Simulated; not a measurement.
# CHClSi−: structure from calculated spectroscopic constants

These gas-phase data were calculated for one isomer of CHClSi− at PBE0-D3(BJ)/def2-SVPD (harmonic, unscaled wavenumbers; equilibrium rotational constants with average atomic masses):

| Item | Value |
| --- | --- |
| rotational constants | 82.8, 2.977, 2.873 GHz |
| all wavenumbers above 1500 cm⁻¹ | 1920 |

Candidates:

(1) the doublet with the links of `[H]/[Si-]=[C]/Cl`
(2) the doublet with the links of `[H]/[C]=[Si-]/Cl`

**Question.** Assign the data to one candidate and say why.

**Answer.** Candidate (1). No mode falls between 2750 and 3290 cm⁻¹, where the C–H stretch of (2) would stand.

The same quantities for all candidates:

|  | rotational constants (GHz) | wavenumbers above 1500 cm⁻¹ | E above the lowest, PBE0-D3(BJ)/def2-SVPD (kcal/mol) |
| --- | --- | --- | --- |
| (1) | 82.8, 2.977, 2.873 | 1920 | 38.4 |
| (2) | 23.95, 3.944, 3.386 | 3231 | 0.0 |

Harmonic stretches to hydrogen usually lie a few per cent above observed fundamentals. Each candidate is one conformer. Open shells are spin-unrestricted. Programs: an electronic-structure code.

Time and hardware: 4 timed runs behind this (inputs of 4 atoms) took 84 s to 2.2 min of wall time each, on one thread of AMD EPYC (Zen 3). Launch command: `dft run input.yaml --threads 1 --pin off --max-ram 2610MiB --events-out events.jsonl --progress --plain --runs-dir runs`. The hosts were shared, so the times are rough. The program was a development build.
